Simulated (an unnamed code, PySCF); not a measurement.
System: borane, BH$_{3}$ (charge 0, singlet). 
Geometry from a B3LYP-D3(BJ)/def2-TZVP (unnamed code) optimisation:
SMILES: B
```xyz
4

B      0.0000     0.0000     0.0000
H     -1.1494    -0.1057    -0.2868
H      0.4289    -0.5640     0.9553
H      0.7205     0.6696    -0.6685
```

Total electronic energies in hartree. Cores are frozen in the correlated levels unless marked. No spin-orbit coupling. Non-relativistic. CBS(X,Y): correlation extrapolated as X^-3; Hartree-Fock from the larger set (for Q and 5 zeta extrapolated as (X+1)exp(-9√X)).

```
level                                        program  energy (Eh)
------------------------------------  --------------  -----------
HF/6-31G*                                    unnamed    -26.39001
BLYP-D4/def2-TZVPD                   unnamed + dftd4    -26.59233
BP86-D4/def2-TZVPD                     PySCF + dftd4    -26.60696
TPSS-D4/def2-TZVPD                     PySCF + dftd4    -26.62718
LC-wPBE-D4/def2-TZVPD                unnamed + dftd4    -26.59124
wB97M-V/def2-TZVPD                           unnamed            ?
MP2/cc-pV5Z                                  unnamed    -26.52544
RI-MP2/CBS(cc-pVTZ,cc-pVQZ)                  unnamed     -26.5276
SCS-MP2/aug-cc-pVTZ                          unnamed    -26.52801
SCS-MP2/def2-QZVPPD                          unnamed    -26.53636
CCSD/aug-cc-pVDZ                             unnamed    -26.51061
CCSD/cc-pwCVTZ                               unnamed    -26.53653
CCSD(T)/def2-TZVPP                           unnamed    -26.53832
CCSD(T)/CBS(def2-TZVPPD,def2-QZVPPD)         unnamed     -26.5487
CCSD(T)/CBS(cc-pVQZ,cc-pV5Z)                 unnamed     -26.5486
```

Problem. What belongs in the gaps?

Solution. 
- wB97M-V/def2-TZVPD, energy (Eh): -26.58282
